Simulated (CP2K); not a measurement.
**CH3MgS (SMILES C[S][Mg]): levels of theory compared**

Aim: a comparison of 3 runs (PM3, PM6, GFN2-xTB) of CH3MgS. 

Program for the calculation: CP2K 2026.2.

1 further run of the same task is left out (it didn't finish).

## (1) The molecule

CH3MgS: 6 atoms, total charge 0, spin state doublet. SMILES: `C[S][Mg]`. The shape comes from GFN2-xTB, which is rough for such elements, and wasn't checked as a minimum.

Bond lengths: C1–S2 1.826 Å, S2–Mg3 2.394 Å, C1–H4 1.093 Å, C1–H5 1.092 Å, C1–H6 1.086 Å. Angles: C1–S2–Mg3 93.7°, S2–C1–H4 110.1°, S2–C1–H5 110.0°, S2–C1–H6 107.0°, H4–C1–H5 110.8°, H4–C1–H6 109.4°, H5–C1–H6 109.5°.

## (2) Energy and forces at PM3 (run 1)

The input, calc.py:

```python
import numpy as np
from ase import Atoms
from ase.calculators.cp2k import CP2K

atoms = Atoms(['C', 'S', 'Mg', 'H', 'H', 'H'],
              positions=[(-0.354740, 0.375060, -0.306450),
                         (-0.466930, -1.190000, 0.628050),
                         (1.868820, -1.223550, 1.150130),
                         (0.035300, 1.168310, 0.336160),
                         (0.279810, 0.240820, -1.185170),
                         (-1.362270, 0.629360, -0.622720)])
atoms.set_cell([19.2, 18.4, 18.3])
atoms.center()
inp = """
&FORCE_EVAL
   METHOD QUICKSTEP
   &DFT
      MULTIPLICITY 2
      UNRESTRICTED_KOHN_SHAM T
      &QS
         METHOD PM3
         EPS_DEFAULT 1.0E-10
         &SE
            &COULOMB
               CUTOFF [angstrom] 50
               RC_RANGE [angstrom] 0
            &END COULOMB
            &EXCHANGE
               CUTOFF [angstrom] 50
               RC_RANGE [angstrom] 0
            &END EXCHANGE
         &END SE
      &END QS
      &POISSON
         PERIODIC NONE
         POISSON_SOLVER ANALYTIC
      &END POISSON
      &SCF
         SCF_GUESS ATOMIC
         EPS_SCF 1.0E-07
         MAX_SCF 150
         ADDED_MOS 8
         &DIAGONALIZATION
            ALGORITHM STANDARD
         &END DIAGONALIZATION
         &MIXING
            METHOD DIRECT_P_MIXING
            ALPHA 0.4
         &END MIXING
      &END SCF
      &PRINT
         &MOMENTS
            PERIODIC F
            REFERENCE COM
            MAX_MOMENT 1
         &END MOMENTS
         &MO ON
            ENERGIES T
            OCCUPATION_NUMBERS T
            NDIGITS 6
            &EACH
               QS_SCF 0
            &END EACH
            ADD_LAST NUMERIC
         &END MO
         &HIRSHFELD OFF
         &END HIRSHFELD
      &END PRINT
   &END DFT
   &SUBSYS
   &END SUBSYS
&END FORCE_EVAL
"""
cp2k = CP2K(command="cp2k.psmp -s", label="job", inp=inp, basis_set=None, basis_set_file=None, potential_file=None, pseudo_potential=None, xc=None, cutoff=None, max_scf=None, charge=None, uks=False,
            force_eval_method=None, print_level="LOW", poisson_solver=None, stress_tensor=False)
atoms.calc = cp2k
print("E / eV:", round(atoms.get_potential_energy(), 6))
forces = atoms.get_forces()
print(np.array2string(forces, precision=5, suppress_small=True))
print("largest force / (eV/A): %.4f" % np.linalg.norm(forces, axis=1).max())
```

Launch:

```sh
OMP_NUM_THREADS=1 python calc.py
```

Log:

```text
E / eV: -374.076104
[[-0.02775 -0.70019  0.43815]
 [ 0.78468  0.27048  0.00184]
 [-0.44139 -0.27675  0.08147]
 [-0.02583  0.22263 -0.19522]
 [-0.03575  0.27017 -0.15103]
 [-0.25395  0.21367 -0.17521]]
largest force / (eV/A): 0.8300
```

job.out:

```text
CP2K| version string:                                       CP2K version 2026.2
 CP2K| Input file name                                                   job.inp

[... 16 lines left out ...]
 *** WARNING in qs_kind_types.F:2264 :: Information provided in the input ***
[... 5 lines left out ...]
 *** WARNING in qs_kind_types.F:2264 :: Information provided in the input ***
[... 17 lines left out ...]
 *** WARNING in qs_environment.F:2210 :: More added MOs requested than     ***
[... 53 lines left out ...]
  Step     Update method      Time    Convergence         Total energy    Change
[... 58 lines left out ...]
  Total energy [eV]:                                         -374.07610391916256
[... 28 lines left out ...]
 SE_DIPOLE| Dipole type                                             non-periodic
[... 1 line left out ...]
 SE_DIPOLE| Moment [Debye]         -2.88651060      -1.20738619       0.11792058
[... 25 lines left out ...]
 dbcsr_finalize                    1717 11.2    0.004    0.004    0.013    0.013
[... 2 lines left out ...]
 -------------------------------------------------------------------------------
```

Wall time 0.9 s (1 thread of Arm Neoverse V1, shared host).

## (3) The energy at PM6 (run 2)

The input, run.inp:

```
&GLOBAL
  PROJECT run
  RUN_TYPE ENERGY
  PRINT_LEVEL MEDIUM
&END GLOBAL

&FORCE_EVAL
  METHOD QS
  &DFT
    MULTIPLICITY 2
    LSD T
    ! Quickstep
    &QS
      METHOD PM6
      EPS_DEFAULT 1.0E-10
      &SE
        &COULOMB
          CUTOFF [angstrom] 50
          RC_RANGE [angstrom] 0
        &END COULOMB
        &EXCHANGE
          CUTOFF [angstrom] 50
          RC_RANGE [angstrom] 0
        &END EXCHANGE
      &END SE
    &END QS
    ! isolated system
    &POISSON
      PERIODIC NONE
      POISSON_SOLVER ANALYTIC
    &END POISSON
    ! self-consistent field
    &SCF
      SCF_GUESS ATOMIC
      EPS_SCF 1.0E-06
      MAX_SCF 80
      ADDED_MOS 2
      LEVEL_SHIFT 0.5
      &DIAGONALIZATION
        ALGORITHM STANDARD
      &END DIAGONALIZATION
      &MIXING
        METHOD DIRECT_P_MIXING
        ALPHA 0.4
      &END MIXING
    &END SCF
    &PRINT
      &MOMENTS
        PERIODIC F
        REFERENCE COM
        MAX_MOMENT 1
      &END MOMENTS
      &MO ON
        ENERGIES T
        OCCUPATION_NUMBERS T
        NDIGITS 6
        &EACH
          QS_SCF 0
        &END EACH
        ADD_LAST NUMERIC
      &END MO
      &HIRSHFELD OFF
      &END HIRSHFELD
    &END PRINT
  &END DFT
  ! structure
  &SUBSYS
    ! box in angstrom
    &CELL
      ABC 15.2 14.4 14.3
      PERIODIC NONE
    &END CELL
    &COORD
      UNIT bohr
      C     -0.6703614     0.7087607    -0.5791066
      S     -0.8823698    -2.2487741     1.1868425
      Mg     3.5315580    -2.3121744     2.1734307
      H      0.0667073     2.2077859     0.6352503
      H      0.5287643     0.4550838    -2.2396467
      H     -2.5743172     1.1893180    -1.1767703
    &END COORD
    &TOPOLOGY
      &CENTER_COORDINATES
      &END CENTER_COORDINATES
    &END TOPOLOGY
  &END SUBSYS
&END FORCE_EVAL
```

Launch:

```sh
OMP_NUM_THREADS=1 cp2k.psmp -i run.inp > run.out 2>&1
```

Log:

```text
CP2K| version string:                                       CP2K version 2026.2
[...]
 GLOBAL| Method name                                                        CP2K
[...]
 GLOBAL| Run type                                                         ENERGY
[...]
                             - Atoms:                                          6
[...]
                             - Spherical basis functions:                     20
[...]
 Number of electrons:                                                          8
[...]
     1 P_Mix/Diag. 0.40E+00    0.0     0.74175632        -9.8171821706 -9.82E+00
[...]
    50 DIIS/Diag.  0.50E-06    0.0     0.00000065       -13.2367725789 -5.63E-12
  *** SCF run converged in    50 steps ***
  Core-core repulsion energy [eV]:                            518.60956556823351
  Core Hamiltonian energy [eV]:                              -555.93642940943641
  Two-electron integral energy [eV]:                         -645.72807165044412
  Electronic energy [eV]:                                    -878.80046523465842
  Total energy [eV]:                                         -360.19089966642491
  Atomic reference energy [eV]:                               361.30427764804728
  Heat of formation [kcal/mol]:                                25.67510823441891
[...]
 SE_DIPOLE| Moment [Debye]         -3.08953738      -1.05449945      -0.01784461
 SE_DIPOLE| Derivative [a.u.]       0.00000000       0.00000000       0.00000000
 ENERGY| Total FORCE_EVAL ( QS ) energy [hartree]            -13.236772578901412
[...]
```

Wall time 0.36 s (1 thread of Arm Neoverse V1, shared host).

## (4) Energy and gradient at GFN2-xTB (run 3)

The input, molecule.xyz:

```xyz
6

C     -0.354740     0.375060    -0.306450
S     -0.466930    -1.190000     0.628050
Mg     1.868820    -1.223550     1.150130
H      0.035300     1.168310     0.336160
H      0.279810     0.240820    -1.185170
H     -1.362270     0.629360    -0.622720
```

The input, job.py:

```python
import numpy as np
from ase.io import read
from ase.calculators.cp2k import CP2K

atoms = read("molecule.xyz")
atoms.set_cell([11.2, 10.4, 10.3])
atoms.center()
template = """
&FORCE_EVAL
   METHOD QS
   &DFT
      MULTIPLICITY 2
      UKS T
      &QS
         METHOD XTB
         EPS_DEFAULT 1.0E-10
         &XTB
            GFN_TYPE TBLITE
            &TBLITE
               METHOD GFN2
            &END TBLITE
            CHECK_ATOMIC_CHARGES F
         &END XTB
      &END QS
      &POISSON
         PERIODIC NONE
         POISSON_SOLVER ANALYTIC
      &END POISSON
      &SCF
         SCF_GUESS ATOMIC
         EPS_SCF 1.0E-09
         MAX_SCF 150
         ADDED_MOS 4
         MAX_DIIS 2
         EPS_DIIS 0.01
         &DIAGONALIZATION
            ALGORITHM STANDARD
         &END DIAGONALIZATION
         &MIXING
            METHOD DIRECT_P_MIXING
            ALPHA 0.4
         &END MIXING
         &SMEAR ON
            METHOD FERMI_DIRAC
            ELECTRONIC_TEMPERATURE [K] 300
         &END SMEAR
      &END SCF
      &PRINT
         &MOMENTS
            PERIODIC F
            REFERENCE COM
            MAX_MOMENT 1
         &END MOMENTS
         &MO ON
            ENERGIES T
            OCCUPATION_NUMBERS T
            NDIGITS 6
            &EACH
               QS_SCF 0
            &END EACH
            ADD_LAST NUMERIC
         &END MO
         &HIRSHFELD OFF
         &END HIRSHFELD
      &END PRINT
   &END DFT
   &SUBSYS
   &END SUBSYS
&END FORCE_EVAL
"""
calc = CP2K(command="cp2k.psmp -s", label="mol", inp=template, basis_set=None, basis_set_file=None, potential_file=None, pseudo_potential=None, xc=None, cutoff=None, max_scf=None, charge=None, uks=False,
            force_eval_method=None, print_level="LOW", poisson_solver=None, stress_tensor=False)
atoms.calc = calc
print("E / eV:", round(atoms.get_potential_energy(), 6))
forces = atoms.get_forces()
print(np.array2string(forces, precision=5, suppress_small=True))
print("largest force / (eV/A): %.4f" % np.linalg.norm(forces, axis=1).max())
```

Launch:

```sh
OMP_NUM_THREADS=1 python job.py
```

Log:

```text
E / eV: -202.224296
[[-0.00046 -0.00931  0.00976]
 [ 0.00167 -0.00085 -0.00212]
 [-0.00488  0.00247 -0.00065]
 [ 0.00385  0.00645  0.00165]
 [-0.00261  0.00143 -0.00591]
 [ 0.00243 -0.00019 -0.00274]]
largest force / (eV/A): 0.0135
```

mol.out:

```text
CP2K| version string:                                       CP2K version 2026.2
 CP2K| Input file name                                                   mol.inp

[... 19 lines left out ...]
 *** WARNING in qs_kind_types.F:2330 :: Information provided in the input ***
[... 73 lines left out ...]
  Step     Update method      Time    Convergence         Total energy    Change
[... 35 lines left out ...]
  Repulsive potential energy:                                   0.05974587748343
[... 2 lines left out ...]
  Non-self consistent dispersion energy:                        0.00000021994496
[... 4 lines left out ...]
  Total energy:                                                -7.43160646456139
[... 3 lines left out ...]
 TB_DIPOLE| Ref. Point [Bohr]      10.76900358       8.25549958      10.90129673
[... 2 lines left out ...]
 TB_DIPOLE| Derivative [a.u.]       0.00000000       0.00000000       0.00000000
[... 49 lines left out ...]
 -------------------------------------------------------------------------------
```

Run time: 0.9 s. Hardware: 1 thread of Arm Neoverse V1, shared host.

## (5) All runs side by side

| run | level | task | SCF convergence threshold | energy (Eh) | dipole moment (D) | HOMO energy (eV) | LUMO energy (eV) | wall time |
| --- | --- | --- | --- | --- | --- | --- | --- | --- |
| 1 | PM3 | gradient | 1e-07 | -13.747044 | 3.13 | -8.76 | -1.74 | 0.9 s |
| 2 | PM6 | energy | 1e-06 | -13.236773 | 3.26 | -6.88 | -1.56 | 0.36 s |
| 3 | GFN2-xTB | gradient | 1e-09 | -7.431606 | 4.11 | -8.13 | -7.67 | 0.9 s |

## (6) What came out

| quantity | value |
| --- | --- |
| run 3: total energy | -7.43161 Eh |
| run 3: dipole moment (from atomic charges alone) | 4.11 D |
| run 3: HOMO energy (highest over α and β) | -8.13 eV |
| run 3: LUMO energy (lowest over α and β) | -7.67 eV |

The dipole moment (its size) runs from 3.13 D (PM3) to 4.11 D (GFN2-xTB). Some of these are taken from atomic charges alone. Force-field and semi-empirical energies have zeros of their own, so their totals don't compare. All runs together took 2.2 s, the longest 0.9 s.
